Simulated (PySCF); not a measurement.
Molecule: (Chloromethyl)cyclopropane (SMILES ClCC1CC1).

Bonds (- single, = double, # triple, : aromatic): Cl1-C2 1.796 Å, C2-C3 1.495 Å, C3-C4 1.497 Å, C4-C5 1.499 Å, C5-C3 1.504 Å. C2 carries H6, H7; C3 carries H8; C4 carries H9, H10; C5 carries H11, H12. H9, H12 are cis to C2 on the ring; H10, H11 are trans to C2 on the ring.

Spin–spin couplings on one PBE0-D3(BJ)/def2-SVP geometry, PySCF, gas phase, non-relativistic, equivalent pairs averaged (without the spin–dipole term); isotopes ¹³C, ¹H; functional B3LYP.

How do the couplings (Hz) change with the basis set? Times are CPU seconds on shared hosts with different chips, so compare them loosely. Far from the basis limit: 6-31G*, pcJ-0, def2-TZVP, cc-pVTZ.

Answers


| basis set | functions | ¹J(C4,H10) | ¹J(C4,H9) | ¹J(C3,H8) | ¹J(C2,H6) | ¹J(C2,C3) | ¹J(C3,C4) | ¹J(C4,C5) | core-s |
| --- | --- | --- | --- | --- | --- | --- | --- | --- | --- |
| 6-31G* | 88 | 172.9 | 171.6 | 171.6 | 162.0 | 62.1 | 24.1 | 23.8 | 5.6 |
| pcJ-0 | 90 | 147.7 | 146.0 | 149.1 | 131.8 | 33.9 | 6.7 | 7.6 | 5.8 |
| def2-TZVP | 203 | 163.1 | 160.5 | 163.7 | 147.7 | 48.5 | 12.8 | 13.2 | 21 |
| pcJ-1 | 209 | 171.2 | 168.2 | 170.5 | 155.9 | 49.5 | 14.9 | 15.7 | 18 |
| cc-pVTZ | 252 | 153.7 | 150.4 | 154.1 | 137.9 | 41.9 | 10.0 | 10.9 | 29 |

The Fermi-contact term samples the wavefunction at the nucleus, which is why sets with added tight s functions (names with J) are made for couplings.
